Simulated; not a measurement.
2H MoSe₂, treated with r²SCAN (plane waves, PAW).

**Question.** What does this level give for the interlayer binding energy, layer repeat distance and gap between the layers?

**Answer.** 
interlayer binding energy: 5.2 meV/Å²
layer repeat distance: 6.821 Å
gap between the layers: 3.513 Å

Note: the cell comes from a level without a dispersion term, which matters for the spacing of layers, chains or molecules; the cell has widely spaced layers and the level no dispersion term, so their spacing and the moduli can rest on weak binding.

The computed numbers hold no vibrational or temperature effects.

It cost around 7 core-minutes (rough) of CPU time.
